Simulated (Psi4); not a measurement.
# SCAN/def2-TZVPD (ints tolerance 1e-12, sweep point 6) run of C2Si

Aim: the vertical singlet–triplet gap of C2Si at SCAN/def2-TZVPD (ints tolerance 1e-12, sweep point 6), from 2 runs. 

The results are computed with Psi4 1.11.

4 further runs of the same task are left out: 1 that didn't finish, 3 set aside as unsound or not needed.

## Step 1: The molecule

The species is C2Si (3 atoms), meant as a singlet with charge 0. Geometry: relaxed at GFN2-xTB.

Bond lengths: C1–C2 1.259 Å, C2–Si3 1.781 Å. Angles: C1–C2–Si3 180.0°.

## Step 2: The energy at SCAN/def2-TZVPD (ints tolerance 1e-12, sweep point 6)

calc.in reads:

```
memory 1600 mb

molecule system {
  0 1
  C     -1.111830     0.737510    -0.522770
  C     -0.135170     0.089220    -0.063600
  Si     1.247000    -0.826740     0.586370
  units angstrom
  symmetry c1
}

set basis def2-TZVPD
set puream true
set scf_type direct
set dft_radial_points 99
set dft_spherical_points 590
set ints_tolerance 1e-12
set maxiter 60

energy('scan')
print_variables()
```

Command:

```bash
$ psi4 calc.in calc.out -n 1
```

calc.out:

```text
[...]
  Running in c1 symmetry.
[...]
  Nuclear repulsion =   54.713062063293620
[...]
  Multiplicity = 1
[...]
  Nalpha       = 13
  Nbeta        = 13
[...]
    Number of basis functions: 117
[...]
   @DF-RKS iter   1:  -365.07737028883821   -2.50329e-01   7.07803e-03 ADIIS/DIIS
[...]
   @RKS iter  12:  -365.52083134837073    3.00793e-09   6.58726e-07 DIIS
[...]
    Orbital Energies [Eh]
    ---------------------
    Doubly Occupied:
       1A    -65.928336     2A    -10.066487     3A    -10.023174
       4A     -5.287703     5A     -3.633185     6A     -3.633185
       7A     -3.624368     8A     -0.717279     9A     -0.529544
      10A     -0.328597    11A     -0.282995    12A     -0.282995
      13A     -0.243921
[...]
  @RKS Final Energy:  -365.52083134837073
   => Energetics <=
    Nuclear Repulsion Energy =             54.7130620632936200
    One-Electron Energy =                -611.0841065747299581
    Two-Electron Energy =                 222.3779959559642236
    DFT Exchange-Correlation Energy =     -31.5277827928986092
    Empirical Dispersion Energy =           0.0000000000000000
    VV10 Nonlocal Energy =                  0.0000000000000000
    Total Energy =                       -365.5208313483707343
[...]
 Multipole Moments:
 ------------------------------------------------------------------------------------
     Multipole            Electronic (a.u.)      Nuclear  (a.u.)        Total (a.u.)
 ------------------------------------------------------------------------------------
 L = 1.  Multiply by 2.5417464519 to convert [e a0] to [Debye]
 Dipole X            :          1.6589629            0.0207775            1.6797404
 Dipole Y            :         -1.0010473           -0.0125334           -1.0135807
 Dipole Z            :         -0.0000000            0.0000000           -0.0000000
 Magnitude           :                                                    1.9618546
[...]
```

Wall time 15 s (1 thread of Intel Xeon 6975P-C (Granite Rapids), shared host); peak memory 0.88 GiB.

## Step 3: The triplet, same level

job.in reads:

```
memory 1600 mb

molecule geom {
  0 3
  C     -1.111830     0.737510    -0.522770
  C     -0.135170     0.089220    -0.063600
  Si     1.247000    -0.826740     0.586370
  symmetry c1
}

set {
  reference            uks
  puream               true
  scf_type             direct
  dft_radial_points    99
  dft_spherical_points 590
  ints_tolerance       1e-12
  maxiter              150
}

e_tot, wfn = energy("scan/def2-TZVPD", return_wfn=True)
```

Command:

```bash
$ psi4 job.in job.out -n 1
```

job.out:

```text
[...]
  Running in c1 symmetry.
[...]
  Nuclear repulsion =   54.713062063293620
[...]
  Multiplicity = 3
[...]
  Nalpha       = 14
  Nbeta        = 12
[...]
    Number of basis functions: 117
[...]
   @DF-UKS iter   1:  -364.69073138266413    1.36309e-01   8.67237e-03 DIIS/ADIIS
[...]
   @UKS iter  16:  -365.46388507631008   -7.23094e-09   5.64376e-07 DIIS
[...]
   @S^2 Observed:                2.088131043E+00
[...]
    Orbital Energies [Eh]
    ---------------------
    Alpha Occupied:
       1A    -65.878723     2A    -10.124865     3A    -10.059975
       4A     -5.240871     5A     -3.588214     6A     -3.584177
       7A     -3.580467     8A     -0.745286     9A     -0.536005
      10A     -0.392982    11A     -0.306017    12A     -0.304416
      13A     -0.293953    14A     -0.182161
    Alpha Virtual:
      15A     -0.156844    16A     -0.010860    17A     -0.010045
      18A      0.021752    19A      0.035469    20A      0.074152
      21A      0.087298    22A      0.090556    23A      0.115893
      24A      0.117386    25A      0.123961    26A      0.167953
[...]
  @UKS Final Energy:  -365.46388507631008
   => Energetics <=
    Nuclear Repulsion Energy =             54.7130620632936200
    One-Electron Energy =                -611.2003193738958089
    Two-Electron Energy =                 222.5831971000813780
    DFT Exchange-Correlation Energy =     -31.5598248657892668
    Empirical Dispersion Energy =           0.0000000000000000
    VV10 Nonlocal Energy =                  0.0000000000000000
    Total Energy =                       -365.4638850763100777
[...]
 Multipole Moments:
 ------------------------------------------------------------------------------------
     Multipole            Electronic (a.u.)      Nuclear  (a.u.)        Total (a.u.)
 ------------------------------------------------------------------------------------
 L = 1.  Multiply by 2.5417464519 to convert [e a0] to [Debye]
 Dipole X            :          0.1160541            0.0207775            0.1368316
 Dipole Y            :         -0.0699020           -0.0125334           -0.0824354
 Dipole Z            :          0.0003005            0.0000000            0.0003005
 Magnitude           :                                                    0.1597453
[...]
```

Run time: 38 s. Hardware: 1 thread of Intel Xeon 6975P-C (Granite Rapids), shared host; peak memory 0.88 GiB.

## Step 4: Summary of results

Level: SCAN/def2-TZVPD (ints tolerance 1e-12, sweep point 6).

| quantity | value |
| --- | --- |
| singlet: total energy | -365.52083 Eh |
| singlet: dipole moment | 4.99 D |
| singlet: HOMO energy | -6.64 eV |
| singlet: LUMO energy | -4.45 eV |
| singlet: HOMO–LUMO gap | 2.19 eV |
| triplet: total energy | -365.46389 Eh |
| triplet: dipole moment | 0.41 D |
| triplet: HOMO energy (highest over α and β) | -4.96 eV |
| triplet: ⟨S²⟩ | 2.088 |
| vertical energy of the triplet above the singlet | 1.550 eV |

What this shows: At this shape the triplet lies 1.55 eV (36 kcal/mol) above the singlet.
